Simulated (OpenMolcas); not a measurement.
# [NO2]− (nitrite), step by step, part 2 of 2

OpenMolcas 26.06. The steps go on from the part before.

### 5 The energy at SC-NEVPT2(4,4)/STO-3G (run 4)

Contents of step4.input:

```
* NO2 NEVPT2
>>> EXPORT MOLCAS_PRINT=2

&GATEWAY
 BasLib=$CurrDir
 Coord
 3
 angstrom
 O        1.297151       1.494495       0.879202
 N        1.300061       0.256445       0.743572
 O       -0.648590      -0.747260      -0.439610
 Basis=STO-3G
 Group=NoSym

&SEWARD

&RASSCF
 FileOrb=$CurrDir/step2.RasOrb
 Spin=1
 Nactel=4 0 0
 Inactive=10
 Ras2=4
 OrbListing=Nothing
 OrbAppear=Compact

&CASPT2
 SC-NEVPT2
 Frozen=3
```

The basis set STO-3G is read from a file made from the Basis Set Exchange's data (not shown).

Started as:

```sh
export MOLCAS_MEM=1860
pymolcas step4.input > step4.log
```

The program printed (excerpt; [...] marks lines left out):

```text
--- Start Module: gateway ---
[...]
--- Stop Module: gateway /rc=_RC_ALL_IS_WELL_ ---
[...]
      Basis functions           15
[...]
--- Start Module: rasscf ---
[...]
      Number of active orbitals                  4
[...]
      Spin quantum number                      0.0
[...]
      Active orbitals                            4
[...]
      Number of CSFs                            20
[...]
      Number of root(s) required                 1
[...]
      Convergence after  4 iterations
[...]
      printout of CI-coefficients larger than  0.05 for root  1
      energy=    -201.147770
      conf/sym  1111     Coeff  Weight
             1  2200  -0.53334 0.28445
             6  2020   0.51197 0.26212
            10  udud   0.39853 0.15883
            14  0202   0.35467 0.12579
            15  uudd  -0.22368 0.05003
            20  0022  -0.34464 0.11878
      Natural orbitals and occupation numbers for root  1
      sym 1:   1.302003   1.029348   0.970652   0.697997
      ************************************************************************************************************************
      *                                                    Final results                                                     *
[...]
::    RASSCF root number  1 Total energy:   -201.14777039
[...]
      Total electronic charge=   24.000000
      Total            charge=   -1.000000
[...]
      Dipole Moment (debye):
      Origin of the operator (angstrom)=    0.6214    0.3379    0.3793
                   X= -2.7815E+00               Y= -1.8499E+00               Z= -1.7344E+00           Total=  3.7639E+00
      Center of Charge (angstrom)
[...]
--- Stop Module: rasscf /rc=_RC_ALL_IS_WELL_ ---
--- Start Module: caspt2 ---
[...]
 ###    WARNING: User changed nr of frozen orbitals.                         ###
 ###############################################################################
[...]
      E2 (Variational):          -0.0626825413
[...]
      E2 (Variational):          -0.0625805451
      Total energy:            -201.2103509304
[...]
      Reference weight:           0.97430
[...]
::    SC-NEVPT2 Root  1     Total energy:   -201.21035093
[...]
--- Stop Module: caspt2 /rc=_RC_ALL_IS_WELL_ ---
[...]
```

Run time: 1.1 s. Hardware: 1 thread of Intel Xeon 6975P-C (Granite Rapids), shared host; peak memory 0.37 GiB.

### 6 The energy at MRCI(4,4)/STO-3G (run 5)

Contents of step5.inp:

```
&GATEWAY
 BASLIB
 $CurrDir
 COORD
 3
 angstrom
 O        1.297151       1.494495       0.879202
 N        1.300061       0.256445       0.743572
 O       -0.648590      -0.747260      -0.439610
 BASIS
 STO-3G
 GROUP
 NoSym

&SEWARD

&RASSCF
 FILEORB
 $CurrDir/step2.RasOrb
 SPIN
 1
 NACTEL
 4 0 0
 INACTIVE
 10
 RAS2
 4
 ORBLISTING
 Nothing
 ORBAPPEAR
 Compact

&MOTRA
 LUMORB
 FROZEN
 3

&GUGA
 ELECTRONS
 18
 SPIN
 1
 INACTIVE
 7
 ACTIVE
 4
 CIALL
 1

&MRCI
 SDCI
```

The basis set STO-3G is read from a file made from the Basis Set Exchange's data (not shown).

Started as:

```sh
export MOLCAS_MEM=1860
pymolcas step5.inp > step5.log
```

The program printed (excerpt; [...] marks lines left out):

```text
--- Start Module: gateway ---
[...]
--- Stop Module: gateway /rc=_RC_ALL_IS_WELL_ ---
[...]
      Basis functions           15
[...]
      Number of active orbitals                  4
[...]
      Spin quantum number                      0.0
[...]
      Active orbitals                            4
[...]
      Number of CSFs                            20
[...]
      Number of root(s) required                 1
[...]
      Convergence after  4 iterations
[...]
      printout of CI-coefficients larger than  0.05 for root  1
      energy=    -201.147770
      conf/sym  1111     Coeff  Weight
             1  2200  -0.53334 0.28445
             6  2020   0.51197 0.26212
            10  udud   0.39853 0.15883
            14  0202   0.35467 0.12579
            15  uudd  -0.22368 0.05003
            20  0022  -0.34464 0.11878
      Natural orbitals and occupation numbers for root  1
      sym 1:   1.302003   1.029348   0.970652   0.697997
      ************************************************************************************************************************
      *                                                    Final results                                                     *
[...]
::    RASSCF root number  1 Total energy:   -201.14777039
[...]
      Dipole Moment (debye):
      Origin of the operator (angstrom)=    0.6214    0.3379    0.3793
                   X= -2.7815E+00               Y= -1.8499E+00               Z= -1.7344E+00           Total=  3.7639E+00
      Center of Charge (angstrom)
[...]
      *** WARNING: Default frozen orbitals is overwritten by user input.
      *** Default values:   3
[...]
--- Start Module: guga ---
[...]
--- Stop Module: guga /rc=_RC_ALL_IS_WELL_ ---
--- Start Module: mrci ---
[...]
       (But an ACPF correction will be computed)
       USE THE DEFAULT ACPF G-VALUE GFAC=  0.11111111111111110
[...]
                      CI ENERGY:  -201.22871765
[...]
                ACPF CORRECTION:    -0.00408182
[...]
      Total electronic charge=   24.000000
      Total            charge=   -1.000000
[...]
     ACPF CORRECTION:     -0.00408182
[...]
  CI State   1     Total energy:   -201.22871765     QDav:     -0.00462118     QACPF:     -0.00408182
[...]
--- Stop Module: mrci /rc=_RC_ALL_IS_WELL_ ---
[...]
```

Wall time 2.2 s (1 thread of Intel Xeon 6975P-C (Granite Rapids), shared host); peak memory 0.37 GiB.

### 7 Outcome

The summary covers parts 1 to 2.

| quantity | value |
| --- | --- |
| run 1, UHF/STO-3G: total energy | -201.07400 Eh |
| run 1, UHF/STO-3G: HOMO energy | 5.41 eV |
| run 1, UHF/STO-3G: LUMO energy | 14.70 eV |
| run 1, UHF/STO-3G: HOMO–LUMO gap (to an unbound level, set by the basis) | 9.29 eV |
| run 1, UHF/STO-3G: ⟨S²⟩ | 1.910 |
| run 2, CASSCF(4,4)/STO-3G: total energy | -201.14777 Eh |
| run 4, SC-NEVPT2(4,4)/STO-3G: total energy | -201.21035 Eh |
| run 5, MRCI(4,4)/STO-3G: total energy | -201.22872 Eh |
| run 3, CASPT2(4,4)/STO-3G | no result (crashed) |

**Reading.** ⟨S²⟩ (run 1, UHF/STO-3G) is 1.91 where a pure singlet has 0.00: the reference is spin-contaminated. The HOMO (run 1, UHF/STO-3G) lies at positive energy, 5.41 eV: the electron is unbound at this level or held by a compact basis; values depend on the basis. Mulliken charges (run 2, CASSCF(4,4)/STO-3G) run from -0.50 on O1 to -0.04 on O3; they depend strongly on the basis. 1 of the 5 runs did not end normally.
